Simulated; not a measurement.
hcp Be was calculated with PBEsol (plane waves, PAW).

A perfect cell of 2 atoms has -180.7013 eV. A cell of 36 sites with one atom taken out, atoms relaxed at the host's volume, has -3161.1955 eV. Energies are extrapolated to zero smearing.

Defect cell: Numerical settings: plane-wave cutoff 500 eV, 5×5×5 k mesh, Fermi–Dirac smearing 0.1 eV, cell of 36 sites, scalar-relativistic PAW data made under PBE.

Perfect cell: Run with plane-wave cutoff 500 eV, 15×15×10 k mesh (along the axes of the cell as run), Fermi–Dirac smearing 0.1 eV, scalar-relativistic PAW data made under PBE.

Question: Work out the vacancy formation energy.

Answer: E_f = E(35) − 35 × E_bulk per atom = -3161.1955 − 35 × (-180.7013/2) = 1.08 eV.

The cell is finite, so the vacancy feels its images.

Note: energies are extrapolated to zero smearing, and mesh and cell size move such values by some hundredths of an eV or more.
